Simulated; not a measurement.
Program: an electronic-structure code.

Input:

```yaml
crystal:
  periodic: [false, false, false]
  atoms:
    - { symbol: C, position_ang: [-0.106816, 0.3441, -1.581856] }
    - { symbol: O, position_ang: [0.077105, -0.776397, -0.67253] }
    - { symbol: H, position_ang: [0.76045, 0.417979, -2.262355] }
    - { symbol: H, position_ang: [-0.21279, 1.310408, -1.048993] }
    - { symbol: H, position_ang: [-1.014286, 0.184267, -2.191469] }
    - { symbol: H, position_ang: [-0.717433, -0.661095, 0.184433] }
    - { symbol: O, position_ang: [1.234925, -0.088514, 1.251018] }
    - { symbol: C, position_ang: [0.084524, -0.086596, 1.889908] }
    - { symbol: O, position_ang: [-1.070612, -0.394825, 1.340155] }
    - { symbol: H, position_ang: [0.876765, -0.449352, 0.122901] }
    - { symbol: H, position_ang: [0.088169, 0.200025, 2.968787] }
magnetization:
  spin_polarized: true
  initial_magnetization: 1
basis:
  gaussian: { orbitals: STO-3G }
hamiltonian:
  xc: pbe0
  dispersion: d4
md:
  timestep: 0.25
  n_steps: 25
  ensemble: nvt_langevin
  temperature: 1000.0
  initial_velocities: maxwell_boltzmann
  seed: 430644
  friction: 0.05
scf:
  lower_state_search: "off"
```

Launched with:

```bash
$ dft run input.yaml --threads 1 --pin off --max-ram 2048MiB --backend cpu --events-out ev --progress --plain --runs-dir out
```

Question: Does this input run?

Answer: The program refused the input.

```
Error: a molecule whose nuclei and cores have a total charge of 42 cannot have a net charge of 0 together with 1 unpaired electrons
```

Run time: the PBE0-D4/STO-3G dynamics run behind this (11 atoms in its input) lasted 0.03 s of wall time on one thread of Arm Neoverse V2. The host was shared with other jobs. The program was a development build.
